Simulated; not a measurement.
Consider the formal hydrolysis of a C–C bond: `CCC(C)N` + H₂O → `CC(N)O` + ethane.

Isolated molecules relaxed with PBE0-D4/def2-TZVP; ΔE leaves out vibrations. CCSD(T)/CBS is the MP2 limit (def2-TZVPP, def2-QZVPP) plus CCSD(T) − MP2 in def2-TZVPP, frozen cores. This one scheme is used for every species. Functionals use def2-TZVPP. B3LYP here is the variant with VWN-RPA as its local correlation; programs differ in this. HSE06 is defined as in plane-wave codes. One conformer a species, not always the lowest.

```tsv
level	ΔE (kcal/mol)	difference from CCSD(T)/CBS
LDA (SPW92)	2.7	-2.3
PBE-D4	2.4	-2.6
BLYP-D4	1.5	-3.5
r2SCAN-D4	1.9	-3.1
B97M-V	2.0	-3.0
B3LYP-D4	1.9	-3.1
r2SCANh-D4	2.2	-2.8
r2SCAN0-D4	2.6	-2.4
HSE06-D4	2.9	-2.1
BHLYP-D4	1.9	-3.1
CAM-B3LYP-D4	1.4	-3.6
ωB97X-V	2.1	-2.9
ωB97M-V	2.7	-2.3
PBE-QIDH	3.5	-1.5
PBE	0.9	-4.1
revPBE	-0.1	-5.1
BLYP	-1.4	-6.4
r2SCAN	1.4	-3.6
PBE0	1.7	-3.3
B3LYP	-0.4	-5.4
r2SCANh	1.7	-3.3
r2SCAN0	2.0	-3.0
HSE06	1.7	-3.3
BHLYP	0.2	-4.8
CAM-B3LYP	0.1	-4.9
LC-ωPBE	1.7	-3.3
RPA@PBE/def2-TZVPP	3.5	-1.5
HF/def2-SVP	-3.5	-8.5
MP2/def2-SVP	2.0	-3.0
CCSD/def2-SVP	0.6	-4.4
CCSD(T)/def2-SVP	0.9	-4.1
HF/def2-TZVPP	-1.0	-6.0
MP2/def2-TZVPP	5.4	0.4
SCS-MP2/def2-TZVPP	3.9	-1.1
CCSD/def2-TZVPP	3.6	-1.4
HF/def2-QZVPP	-0.8	-5.8
MP2/def2-QZVPP	6.0	1.0
HF/CBS(def2)	-0.8	-5.8
MP2/CBS(def2)	6.3	1.3
CCSD/CBS(def2)	4.5	-0.5
CCSD(T)/CBS	5.0	0
```

Largest T1 diagnostic among the species: 0.010.

Leaving LDA and LC-ωPBE aside and taking each functional with its dispersion term where it has one, the values spread over 2.1 kcal/mol, from CAM-B3LYP-D4 to PBE-QIDH. LDA lies +1.8 kcal/mol from PBE without D4. From BLYP to BHLYP (50 % exact exchange), in def2-TZVPP and without D4, ΔE moves by +1.6 kcal/mol.

CCSD(T)/CBS has its own doubt, a few kJ/mol and more with outer-core shells, so smaller differences from it don't rank the levels.

Wall-clock times of runs on species here (3 to 16 atoms): BLYP-D4/def2-TZVPP single point (4 runs), 0.2 to 3.4 s each on 2 to 4 threads; B3LYP-D4/def2-TZVPP single point (4 runs), 0.25 to 6.5 s each on 2 to 4 threads; B97M-V/def2-TZVPP single point (4 runs), 0.55 to 12 s each on 2 to 4 threads; CCSD(T)/def2-QZVPP single point (2 runs), 1.4 s to 4.8 min each on 2 threads. They ran on Arm Neoverse V2 or Intel Xeon Platinum 8375C (where recorded). Some hosts were shared with other jobs. The program was a development build.
